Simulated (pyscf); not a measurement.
## Routes from CH₄ (SMILES C) + BH₃ (SMILES B)

The steps listed break two or three bonds and form as many. Each was searched with GFN2-xTB (tblite) first. Optimised with ωB97X-D3(BJ)/def2-SVP in PySCF. Energies: ωB97M-D3(BJ)/def2-TZVP, kJ/mol, from the separated reactants, singlet surface; ΔG‡ with ideal gas, 1 atm, RRHO with modes under 100 cm⁻¹ raised to 100, one conformer, R ln 2 for chiral ones without a mode under 150 cm⁻¹.

```csv
products,type,ΔE‡,ΔE,ΔG‡ 298 K,ΔG‡ 900 K,ν‡ (cm⁻¹)
H₂B–CH₃ + H₂,"four-centre exchange (B–H, C–H broken, B–C, H–H formed)",73.4,+14.4,112.9,188.3,1117i
H₂B–CH₃ + H₂,"multi-bond step (C–H, C–H, B–H broken, B–C, C–H, H–H formed)",251.3,+14.4,277.1,349.2,1047i
```

Plain bond fissions and candidates not yet searched are not listed, and one of them may be faster. Each barrier is that of the saddle found; lower ones may exist.
